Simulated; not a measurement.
We consider 1T (CdI2-type) TaS₂ (undistorted form, which takes a superstructure on cooling), described by r²SCAN-D4 (PAW).

Settings: plane-wave cutoff 560 eV, 18×18×10 k mesh (along the axes of the cell as run), Fermi–Dirac smearing 0.05 eV, scalar-relativistic PAW data made under PBE.

Computed at the level's own relaxed cell.

Task: Predict the volume per atom, bulk modulus B0, equilibrium lattice constant a and c axis length.

Result: 
- volume per atom: 19.77 Å³/atom
- bulk modulus B0: 30.7 GPa
- equilibrium lattice constant a: 3.372 Å
- c axis length: 6.025 Å

The run finds no gap.

Note: the bulk modulus comes from volumes at which shape and atoms were relaxed.

Spin–orbit coupling is not included; it can open a gap where bands touch, and shift volumes and moduli.

Computed values are for the static lattice.

Computing time: very roughly 13 core-minutes.
